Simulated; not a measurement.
The gradient vanishes at this geometry of [methane]+.

```xyz
5

C      0.0010     0.0017     0.0012
H     -0.7570    -0.4920    -0.6591
H      0.4251     1.0097     0.2371
H     -0.5699    -0.1255     0.9555
H      0.9007    -0.3939    -0.5347
```
Charge +1, spin multiplicity 2.

Problem. Minimum or saddle, according to CAM-B3LYP/def2-TZVP, unrestricted?

Solution. Minimum. Harmonic wavenumbers (cm⁻¹): 302, 303, 1069, 1301, 1441, 2709 (the lowest ones). At this point <S²> = 0.75.
